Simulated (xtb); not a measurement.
**C2H4OS (thioacetic acid): GFN1-xTB**

Wanted: a geometry optimisation of C2H4OS (thioacetic acid). 

The calculation is run with xtb 6.7.1.

2 further runs of the same task are left out: 2 set aside as unsound or not needed.

## 1. The system as given

The species is C2H4OS (8 atoms), meant as a singlet with charge 0. SMILES: `CC(=O)S`. The coordinates come from a PBE0-D4/def2-TZVP relaxation. This is one conformer, not always the lowest. The run starts from this shape.

Bond lengths: C1–C2 1.502 Å, C2–O3 1.197 Å, C2–S4 1.790 Å, C1–H5 1.089 Å, C1–H6 1.091 Å, C1–H7 1.093 Å, S4–H8 1.343 Å. Angles: C1–C2–O3 124.3°, C1–C2–S4 112.8°, O3–C2–S4 122.9°, C2–C1–H5 109.1°, C2–C1–H6 111.9°, C2–C1–H7 108.4°, C2–S4–H8 94.2°, H5–C1–H6 110.6°, H5–C1–H7 108.7°, H6–C1–H7 108.0°.

## 2. A geometry optimisation at GFN1-xTB

The input, coord:

```
$coord
      0.017706733788      1.994020109444     -0.003514890592  c
      0.526534390104     -0.778548266085     -0.335690948779  c
      2.182860441078     -1.626865220690     -1.621158247794  o
     -1.663941647255     -2.722547325010      1.355991877986  s
      1.753552460085      3.044273197727     -0.349637127578  h
     -0.725957188036      2.420039966980      1.870715479812  h
     -1.394561188190      2.568307878718     -1.398378434962  h
     -0.696212898835     -4.898718135606      0.481672291906  h
$end
```

Run with:

```
$ xtb coord --gfn 1 -u 0 --opt vtight --parallel 1 > coord.out
```

Standard output:

```text
* xtb version 6.7.1
[...]
          :  # basis functions                  30          :
[...]
          :  # electrons                        24          :
[...]
          :  Hamiltonian                  GFN1-xTB          :
[...]
          :  net charge                          0          :
          :  unpaired electrons                  0          :
[...]
   *** convergence criteria satisfied after 10 iterations ***
[...]
   *** GEOMETRY OPTIMIZATION CONVERGED AFTER 22 ITERATIONS ***
[...]
   *** convergence criteria satisfied after 3 iterations ***
[...]
         ::                     SUMMARY                     ::
         :::::::::::::::::::::::::::::::::::::::::::::::::::::
         :: total energy             -14.784676008350 Eh    ::
         :: gradient norm              0.000028477207 Eh/a0 ::
         :: HOMO-LUMO gap              4.648183873077 eV    ::
         ::.................................................::
         :: SCC energy               -14.912029762118 Eh    ::
         :: -> electrostatic           0.053738227399 Eh    ::
         :: repulsion energy           0.129682888746 Eh    ::
         :: dispersion energy         -0.002329134979 Eh    ::
         :: halogen bond corr.         0.000000000000 Eh    ::
         :: add. restraining           0.000000000000 Eh    ::
         :: total charge               0.000000000000 e     ::
         :::::::::::::::::::::::::::::::::::::::::::::::::::::
[...]
        12        2.0000           -0.4471064             -12.1664 (HOMO)
        13                         -0.2762888              -7.5182 (LUMO)
[...]
     #   Z sym  total        # sym  WBO       # sym  WBO       # sym  WBO
 ---------------------------------------------------------------------------
     1   6 c    3.994 --     2 c    0.997     5 h    0.981     6 h    0.972
                             7 h    0.966
     2   6 c    3.878 --     3 o    1.764     4 s    1.098     1 c    0.997
     3   8 o    2.024 --     2 c    1.764     4 s    0.159
     4  16 s    2.258 --     2 c    1.098     8 h    0.961     3 o    0.159
     5   1 h    1.003 --     1 c    0.981
     6   1 h    1.004 --     1 c    0.972
     7   1 h    1.003 --     1 c    0.966
     8   1 h    0.988 --     4 s    0.961
 ---------------------------------------------------------------------------
[...]
          | TOTAL ENERGY              -14.784676008350 Eh   |
          | GRADIENT NORM               0.000028477207 Eh/α |
          | HOMO-LUMO GAP               4.648183873077 eV   |
           -------------------------------------------------
[...]
```

Standard error:

```text
normal termination of xtb
```

It took 0.14 s on 1 thread of Intel Xeon Platinum 8488C (Sapphire Rapids), shared host.

Steps, from the record of the run:

| step | energy from the first frame kept (eV) |
| --- | --- |
| 0 | 0.0000 |
| 1 | -0.0176 |
| 2 | -0.0232 |
| 3 | -0.0235 |
| 4 | -0.0237 |
| 5 | -0.0237 |
| 6 | -0.0237 |
| 7 | -0.0238 |
| 8 | -0.0239 |
| 9 | -0.0240 |
| 10 | -0.0241 |
| 11 | -0.0241 |
| 12 | -0.0243 |
| 13 | -0.0243 |
| 14 | -0.0244 |
| 15 | -0.0244 |
| 16 | -0.0244 |
| 17 | -0.0244 |
| 18 | -0.0245 |
| 19 | -0.0244 |
| 20 | -0.0245 |
| 21 | -0.0245 |

After the run. Bond lengths: C1–C2 1.507 Å, C2–O3 1.200 Å, C2–S4 1.748 Å, C1–H5 1.088 Å, C1–H6 1.088 Å, C1–H7 1.089 Å, S4–H8 1.325 Å. Angles: C1–C2–O3 124.2°, C1–C2–S4 113.0°, O3–C2–S4 122.9°, C2–C1–H5 109.5°, C2–C1–H6 110.3°, C2–C1–H7 109.2°, C2–S4–H8 95.0°, H5–C1–H6 110.0°, H5–C1–H7 109.5°, H6–C1–H7 108.4°.

## 3. Results

Level: GFN1-xTB.

```
               quantity         value
total energy at the end  -14.78468 Eh
          dipole moment        2.67 D
            HOMO energy     -12.17 eV
            LUMO energy      -7.52 eV
          HOMO–LUMO gap       4.65 eV
      dispersion energy  -6.12 kJ/mol
```

In words: At the final geometry: Bond lengths: C1–C2 1.507 Å, C2–O3 1.200 Å, C2–S4 1.748 Å, C1–H5 1.088 Å, C1–H6 1.088 Å, C1–H7 1.089 Å, S4–H8 1.325 Å. Angles: C1–C2–O3 124.2°, C1–C2–S4 113.0°, O3–C2–S4 122.9°, C2–C1–H5 109.5°, C2–C1–H6 110.3°, C2–C1–H7 109.2°, C2–S4–H8 95.0°, H5–C1–H6 110.0°, H5–C1–H7 109.5°, H6–C1–H7 108.4°. The optimisation took 22 steps and changed the energy by -0.024 eV. Mulliken charges run from -0.50 on O3 to +0.44 on C2.
